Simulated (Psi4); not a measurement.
# UPBE0/cc-pVTZ run of PH2 (SMILES [PH2])

Aim: the energy change on altering one bond length of PH2 at UPBE0/cc-pVTZ, from 2 runs. 

Program for the calculation: Psi4 1.11.

1 further run of the same task is left out (set aside as unsound or not needed).

## (1) The system as given

The species is PH2 (3 atoms), meant as a doublet with charge 0. SMILES: `[PH2]`. The shape is that of a PBE0-D4/def2-TZVP optimisation.

Bond lengths: P1–H2 1.424 Å, P1–H3 1.424 Å. Angles: H2–P1–H3 91.5°.

## (2) Energy and gradient at UPBE0/cc-pVTZ

Contents of h2p.xyz:

```xyz
3
H2P
P      0.525730    -0.309370     0.258210
H      0.114640     1.051490     0.176750
H     -0.640370    -0.742120    -0.434970
```

Contents of run.py:

```python
import numpy as np
from ase.calculators.psi4 import Psi4
from ase.io import read

atoms = read('h2p.xyz')
calc = Psi4(atoms=atoms, method='pbe0', basis='cc-pVTZ', memory='1600MB', num_threads=1, charge=0, multiplicity=2, label='h2p', reference='uks')
calc.psi4.set_options({'puream': True, 'e_convergence': 1e-09, 'd_convergence': 1e-08, 'scf_type': 'pk', 'dft_radial_points': 99, 'dft_spherical_points': 590, 'maxiter': 100})
atoms.calc = calc

forces = atoms.get_forces()
print(f'energy: {atoms.get_potential_energy():.6f} eV')
print('forces / eV A^-1')
print(np.round(forces, 5))
```

Command:

```bash
$ python run.py
```

h2p.dat:

```text
gradient() will perform analytic gradient computation.

   => Loading Basis Set <=

    Name: CC-PVTZ
    Role: ORBITAL
    Keyword: BASIS

         ---------------------------------------------------------
                                   SCF
                              UKS Reference
                        1 Threads,   1525 MiB Core
         ---------------------------------------------------------

  ==> Geometry <==

    Molecular point group: c1
    Full point group: C1

    Geometry (in Angstrom), charge = 0, multiplicity = 2:

       Center              X                  Y                   Z               Mass
    ------------   -----------------  -----------------  -----------------  -----------------
         P            0.048183082486    -0.028353718123     0.023665216630    30.973761998420
         H           -0.362906917514     1.332506281877    -0.057794783370     1.007825032230
         H           -1.117916917514    -0.461103718123    -0.669514783370     1.007825032230

  Running in c1 symmetry.

  Rotational constants: A =      9.02270  B =      8.03923  C =      4.25131 [cm^-1]
  Rotational constants: A = 270493.81723  B = 241010.12787  C = 127451.11763 [MHz]
  Nuclear repulsion =   11.408385682516982

  Charge       = 0
  Multiplicity = 2
  Electrons    = 17
  Nalpha       = 9
  Nbeta        = 8

  ==> Algorithm <==

  SCF Algorithm Type is PK.
  DIIS enabled.
  MOM disabled.
  Fractional occupation disabled.
  Guess Type is SAD.
  Energy threshold   = 1.00e-09
  Density threshold  = 1.00e-08
  Integral threshold = 1.00e-12

  ==> Primary Basis <==

  Basis Set: CC-PVTZ
    Blend: CC-PVTZ
    Number of shells: 24
    Number of basis functions: 62
    Number of Cartesian functions: 69
    Spherical Harmonics?: true
    Max angular momentum: 3

  ==> DFT Potential <==

   => LibXC <=

    Version 7.1.2

   => Composite Functional: PBE0 <=

    PBE0 Hyb-GGA Exchange-Correlation Functional

    Deriv               =              1
    GGA                 =           TRUE
    Meta                =          FALSE

    Exchange Hybrid     =           TRUE
    MP2 Hybrid          =          FALSE

   => Exchange Functionals <=

    0.7500   Perdew, Burke & Ernzerhof

   => Exact (HF) Exchange <=

    0.2500               HF

   => Correlation Functionals <=

    1.0000   Perdew, Burke & Ernzerhof

   => LibXC Density Thresholds  <==

    XC_HYB_GGA_XC_PBEH:  1.00E-15

   => Molecular Quadrature <=

    Radial Scheme          =       TREUTLER
    Pruning Scheme         =           NONE
    Nuclear Scheme         =       TREUTLER

    Blocking Scheme        =         OCTREE
    BS radius alpha        =              1
    Pruning alpha          =              1
    Radial Points          =             99
    Spherical Points       =            590
    Total Points           =         167698
    Total Blocks           =           1283
    Max Points             =            256
    Max Functions          =             62
    Weights Tolerance      =       1.00E-15

  ==> Integral Setup <==

  Using in-core PK algorithm.
   Calculation information:
      Number of atoms:                   3
      Number of AO shells:              24
      Number of primitives:             76
      Number of atomic orbitals:        69
      Number of basis functions:        62

      Integral cutoff                 1.00e-12
      Number of threads:                 1

  Performing in-core PK
  Using 3816162 doubles for integral storage.
  We computed 45150 shell quartets total.
  Whereas there are 45150 unique shell quartets.

  ==> DiskJK: Disk-Based J/K Matrices <==

    J tasked:                  Yes
    K tasked:                  Yes
    wK tasked:                  No
    Memory [MiB]:              844
    Schwarz Cutoff:          1E-12

  Cached 100.0% of DFT collocation blocks in 0.292 [GiB].

  Minimum eigenvalue in the overlap matrix is 3.5382712849E-03.
  Reciprocal condition number of the overlap matrix is 7.7098276796E-04.
    Using symmetric orthogonalization.

  ==> Pre-Iterations <==

  SCF Guess: Superposition of Atomic Densities via on-the-fly atomic UHF (no occupation information).

   -------------------------
    Irrep   Nso     Nmo
   -------------------------
     A         62      62
   -------------------------
    Total      62      62
   -------------------------

  ==> Iterations <==

                        Total Energy        Delta E     RMS |[F,P]|

   @UKS iter SAD:  -342.05760725841526   -3.42058e+02   0.00000e+00
   @UKS iter   1:  -342.35675222863426   -2.99145e-01   4.11249e-03 DIIS/ADIIS
   @UKS iter   2:  -342.37447953625349   -1.77273e-02   2.47648e-03 DIIS/ADIIS
   @UKS iter   3:  -342.38472111228964   -1.02416e-02   2.14863e-04 DIIS/ADIIS
   @UKS iter   4:  -342.38485934381680   -1.38232e-04   8.42875e-05 DIIS
   @UKS iter   5:  -342.38488433670818   -2.49929e-05   1.38839e-05 DIIS
   @UKS iter   6:  -342.38488522808854   -8.91380e-07   2.72564e-06 DIIS
   @UKS iter   7:  -342.38488526713570   -3.90472e-08   5.51635e-07 DIIS
   @UKS iter   8:  -342.38488526911618   -1.98048e-09   1.15246e-07 DIIS
   @UKS iter   9:  -342.38488526922015   -1.03967e-10   2.78258e-08 DIIS
   @UKS iter  10:  -342.38488526922771   -7.56017e-12   7.40803e-09 DIIS
  Energy and wave function converged.

  ==> Post-Iterations <==

   Electrons on quadrature grid:
      Nalpha   =    9.0000000487 ; deviation = 4.868e-08
      Nbeta    =    8.0000000505 ; deviation = 5.049e-08
      Ntotal   =   17.0000000992 ; deviation = 9.917e-08

   @Spin Contamination Metric:   6.899925508E-03
   @S^2 Expected:                7.500000000E-01
   @S^2 Observed:                7.568999255E-01
   @S   Expected:                5.000000000E-01
   @S   Observed:                5.000000000E-01

    Orbital Energies [Eh]
    ---------------------

    Alpha Occupied:

       1A    -77.249030     2A     -6.626941     3A     -4.768773
       4A     -4.761116     5A     -4.758106     6A     -0.656290
       7A     -0.399071     8A     -0.322153     9A     -0.265545

    Alpha Virtual:

      10A      0.028204    11A      0.041161    12A      0.188261
      13A      0.198243    14A      0.252475    15A      0.254721
      16A      0.259614    17A      0.274164    18A      0.285256
      19A      0.362876    20A      0.422071    21A      0.516522
      22A      0.592584    23A      0.781245    24A      0.821149
      25A      0.848554    26A      0.897502    27A      1.056880
      28A      1.123324    29A      1.242139    30A      1.248717
      31A      1.250670    32A      1.313579    33A      1.400433
      34A      1.450209    35A      1.520998    36A      1.530730
      37A      1.530791    38A      1.611514    39A      1.683780
      40A      1.716517    41A      1.922547    42A      2.074557
      43A      2.368856    44A      2.493758    45A      2.643137
      46A      3.187424    47A      3.241932    48A      3.244154
      49A      3.370494    50A      3.510940    51A      3.551481
      52A      3.573917    53A      3.593285    54A      3.699263
      55A      3.928586    56A      3.949160    57A      3.968228
      58A      4.103409    59A      4.146105    60A      4.180195
      61A      4.715051    62A      5.274790

    Beta Occupied:

       1A    -77.244782     2A     -6.622132     3A     -4.758342
       4A     -4.755678     5A     -4.752731     6A     -0.621389
       7A     -0.392646     8A     -0.307208

    Beta Virtual:

       9A     -0.111483    10A      0.033738    11A      0.053182
      12A      0.201337    13A      0.224305    14A      0.262056
      15A      0.298235    16A      0.300287    17A      0.303558
      18A      0.320248    19A      0.368775    20A      0.437280
      21A      0.539670    22A      0.600107    23A      0.795250
      24A      0.825332    25A      0.872514    26A      0.905936
      27A      1.065570    28A      1.154551    29A      1.257701
      30A      1.279369    31A      1.285547    32A      1.346774
      33A      1.426429    34A      1.486870    35A      1.533684
      36A      1.556247    37A      1.584503    38A      1.641214
      39A      1.691500    40A      1.720473    41A      1.966187
      42A      2.080201    43A      2.374567    44A      2.495864
      45A      2.644450    46A      3.187435    47A      3.241547
      48A      3.246636    49A      3.372600    50A      3.516799
      51A      3.548797    52A      3.578062    53A      3.597924
      54A      3.695997    55A      3.932512    56A      3.945797
      57A      3.971919    58A      4.104917    59A      4.145858
      60A      4.180610    61A      4.714541    62A      5.281437

    Final Occupation by Irrep:
              A
    DOCC [     8 ]
    SOCC [     1 ]
    NA   [     9 ]
    NB   [     8 ]

  @UKS Final Energy:  -342.38488526922771

   => Energetics <=

    Nuclear Repulsion Energy =             11.4083856825169825
    One-Electron Energy =                -495.6029729682231846
    Two-Electron Energy =                 159.7801355214182024
    DFT Exchange-Correlation Energy =     -17.9704335049397699
    Empirical Dispersion Energy =           0.0000000000000000
    VV10 Nonlocal Energy =                  0.0000000000000000
    Total Energy =                       -342.3848852692277092

  UHF NO Occupations:
  HONO-2 :    7  A 1.9996356
  HONO-1 :    8  A 1.9971275
  HONO-0 :    9  A 1.0000000
  LUNO+0 :   10  A 0.0028725
  LUNO+1 :   11  A 0.0003644
  LUNO+2 :   12  A 0.0002166
  LUNO+3 :   13  A 0.0000004

Computation Completed

Properties will be evaluated at   0.000000,   0.000000,   0.000000 [a0]

Properties computed using the SCF density matrix

 Multipole Moments:

 ------------------------------------------------------------------------------------
     Multipole            Electronic (a.u.)      Nuclear  (a.u.)        Total (a.u.)
 ------------------------------------------------------------------------------------

 L = 1.  Multiply by 2.5417464519 to convert [e a0] to [Debye]
 Dipole X            :          1.2294511           -1.4325590           -0.2031079
 Dipole Y            :         -0.7234820            0.8430008            0.1195188
 Dipole Z            :          0.6038472           -0.7036042           -0.0997571
 Magnitude           :                                                    0.2559083

 ------------------------------------------------------------------------------------

	total time  =          9 seconds =       0.15 minutes

         ------------------------------------------------------------
                                   SCF GRAD
         ------------------------------------------------------------

  ==> Geometry <==

    Molecular point group: c1
    Full point group: C1

    Geometry (in Angstrom), charge = 0, multiplicity = 2:

       Center              X                  Y                   Z               Mass
    ------------   -----------------  -----------------  -----------------  -----------------
         P            0.048183082486    -0.028353718123     0.023665216630    30.973761998420
         H           -0.362906917514     1.332506281877    -0.057794783370     1.007825032230
         H           -1.117916917514    -0.461103718123    -0.669514783370     1.007825032230

  Nuclear repulsion =   11.408385682516982

  ==> Basis Set <==

  Basis Set: CC-PVTZ
    Blend: CC-PVTZ
    Number of shells: 24
    Number of basis functions: 62
    Number of Cartesian functions: 69
    Spherical Harmonics?: true
    Max angular momentum: 3

  ==> DirectJKGrad: Integral-Direct SCF Gradients <==

    Gradient:                    1
    J tasked:                  Yes
    K tasked:                  Yes
    wK tasked:                  No
    Integrals threads:           1
    Schwarz Cutoff:          1E-12

  ==> DFT Potential <==

   => LibXC <=

    Version 7.1.2

   => Composite Functional: PBE0 <=

    PBE0 Hyb-GGA Exchange-Correlation Functional

    Deriv               =              1
    GGA                 =           TRUE
    Meta                =          FALSE

    Exchange Hybrid     =           TRUE
    MP2 Hybrid          =          FALSE

   => Exchange Functionals <=

    0.7500   Perdew, Burke & Ernzerhof

   => Exact (HF) Exchange <=

    0.2500               HF

   => Correlation Functionals <=

    1.0000   Perdew, Burke & Ernzerhof

   => LibXC Density Thresholds  <==

    XC_HYB_GGA_XC_PBEH:  1.00E-15

   => Molecular Quadrature <=

    Radial Scheme          =       TREUTLER
    Pruning Scheme         =           NONE
    Nuclear Scheme         =       TREUTLER

    Blocking Scheme        =         OCTREE
    BS radius alpha        =              1
    Pruning alpha          =              1
    Radial Points          =             99
    Spherical Points       =            590
    Total Points           =         167698
    Total Blocks           =           1283
    Max Points             =            256
    Max Functions          =             62
    Weights Tolerance      =       1.00E-15

  -Total Gradient:
     Atom            X                  Y                   Z
    ------   -----------------  -----------------  -----------------
       1       -0.001055376031     0.000619876527    -0.000518475749
       2        0.000249850541    -0.000968811890     0.000034254821
       3        0.000805566247     0.000348911508     0.000484240960

	total time  =          5 seconds =       0.08 minutes
```

On the terminal:

```text
energy: -9316.767282 eV
forces / eV A^-1
[[ 0.05427 -0.03188  0.02666]
 [-0.01285  0.04982 -0.00176]
 [-0.04142 -0.01794 -0.0249 ]]
```

Wall time 17 s (1 thread of Intel Xeon at 2.70GHz, shared host); peak memory 0.77 GiB.

(Continued in part 2 of 2.)
